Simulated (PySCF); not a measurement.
**Deuteron quadrupole couplings in `C=C/C=C/C`**

Species: C₅H₈.
Structure used (PBE0-D3(BJ)/def2-SVP), in Å, numbered top down from 1:
```xyz
13
C5H8 angstrom
C     -2.615    0.548    0.192
C     -1.523   -0.148   -0.154
C     -0.168    0.198    0.241
C      0.924   -0.502   -0.108
C      2.323   -0.171    0.281
H     -3.614    0.245   -0.131
H     -2.543    1.446    0.814
H     -1.633   -1.043   -0.778
H     -0.051    1.093    0.866
H      0.786   -1.394   -0.733
H      2.370    0.732    0.907
H      2.788   -1.000    0.840
H      2.955   -0.005   -0.608
```

Level: PBE0/pcSseg-1 (PySCF, non-relativistic); Q(2H) = 0.00286 b; rigid geometry, the same for H and D, with no vibrational averaging.

Question: Rank these positions by the coupling χzz of a deuteron there, largest first.
A. H9 (vinylic hydrogen)
B. H13 (methyl hydrogen)
C. H6 (vinylic hydrogen)

Answer: C (208 kHz), A (199 kHz), B (193 kHz).

Question: Tabulate Vzz, the asymmetry η and χzz = 234.96 MHz × Q × Vzz for every hydrogen position.

Answer: 
| atom | bonded to | bond length (Å) | Vzz (au) | η | χzz (kHz) |
| --- | --- | --- | --- | --- | --- |
| H6 | C1 | 1.092 | 0.3091 | 0.06 | 208 |
| H7 | C1 | 1.095 | 0.3051 | 0.06 | 205 |
| H8 | C2 | 1.097 | 0.2968 | 0.07 | 199 |
| H9 | C3 | 1.098 | 0.2963 | 0.08 | 199 |
| H10 | C4 | 1.098 | 0.2955 | 0.07 | 199 |
| H11 | C5 | 1.100 | 0.2923 | 0.03 | 196 |
| H12 | C5 | 1.103 | 0.2875 | 0.03 | 193 |
| H13 | C5 | 1.103 | 0.2874 | 0.03 | 193 |

Question: How does χzz go with the bond length over the 8 C–H bonds?

Answer: A straight-line fit has a slope of -13.1 kHz for each 0.01 Å, with a correlation coefficient of -0.98, over lengths from 1.092 to 1.103 Å. The longer bonds have the smaller couplings here.

The structure is a single PBE0-D3(BJ)/def2-SVP conformer in the gas phase; no vibrational or solvent corrections. A larger basis could move these couplings by a tenth or more.

The PBE0/pcSseg-1 NMR shielding run behind this (13 atoms in its input) took 13 s of wall time on one thread (processor not recorded).
